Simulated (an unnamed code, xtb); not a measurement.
## Ranking isomers of C5H6

11 gas-phase structures of C5H6, found in a search over its isomers (lower ones may exist). Each was relaxed with GFN2-xTB:

A. `C1=C[C@H]2C[C@@H]12`, a singlet
B. `C#CC1CC1`, a singlet
C. `C=C=C1CC1`, a singlet
D. `C=C1CC1=C`, a singlet
E. `C#C/C=C/C`, a singlet
F. `C=CC#CC`, a singlet
G. `C#CC(=C)C`, a singlet
H. `C#C/C=C\C`, a singlet
I. `C1=CCC=C1`, a singlet
J. `C=C1C=CC1`, a singlet
K. `C=C=CC=C`, a singlet

Make a reasoned guess at their ranking by r2SCAN-D4/def2-SVP//GFN2-xTB single-point energy.

Calculated order at r2SCAN-D4/def2-SVP//GFN2-xTB: I (0.0), J (120.4), K (129.1), F (131.2), H (142.7), E (144.6), G (148.5), B (176.5), D (179.6), C (185.6), A (197.0) kJ/mol. Less than 1 kcal/mol parts K and F; H and E; E and G; B and D, so the order within those pairs means little.

Energies above the lowest of each column, in kJ/mol; the last columns are at r2SCAN-D4/def2-SVP geometries and were run for some of them only (a dash: not run or not comparable):

| structure | GFN2-xTB | HF/STO-3G | r2SCAN-D4/def2-SVP//GFN2-xTB | r2SCAN-D4/def2-SVP | CCSD(T)/def2-SVP + ΔMP2/def2-TZVPP |
| --- | --- | --- | --- | --- | --- |
| I | 0.0 | 0.0 | 0.0 | 0.0 | 0.0 |
| J | 114.8 | 140.7 | 120.4 | 120.5 | 117.1 |
| K | 155.8 | 232.1 | 129.1 | 129.0 | 123.2 |
| F | 128.3 | 159.1 | 131.2 | – | – |
| H | 140.9 | 172.7 | 142.7 | – | – |
| E | 140.2 | 171.8 | 144.6 | – | – |
| G | 141.6 | 176.3 | 148.5 | – | – |
| B | 136.5 | 169.5 | 176.5 | – | – |
| D | 164.9 | 245.0 | 179.6 | – | – |
| C | 161.6 | 245.2 | 185.6 | – | – |
| A | 158.8 | 202.1 | 197.0 | – | – |

Every level run on I puts it lowest or level with the lowest. Some further structures that were screened fall inside this span and aren't listed. Flexible structures stand in one conformer each, not always the lowest. Frequencies (r2SCAN-D4/def2-SVP) were run for I, J, K alone. ΔMP2 is the change of the MP2 energy from the smaller to the larger basis.

Over these structures GFN2-xTB departs from r2SCAN-D4/def2-SVP//GFN2-xTB by 13.9 kJ/mol on average once a common shift is removed. The r2SCAN-D4/def2-SVP//GFN2-xTB energy: about 3.9 s on a shared host (unnamed code, xtb 6.7.1).

Hardware used for the timed runs behind this: 2 threads of AMD EPYC (Zen 3). The machines were shared with other jobs. The unnamed code was a development build.
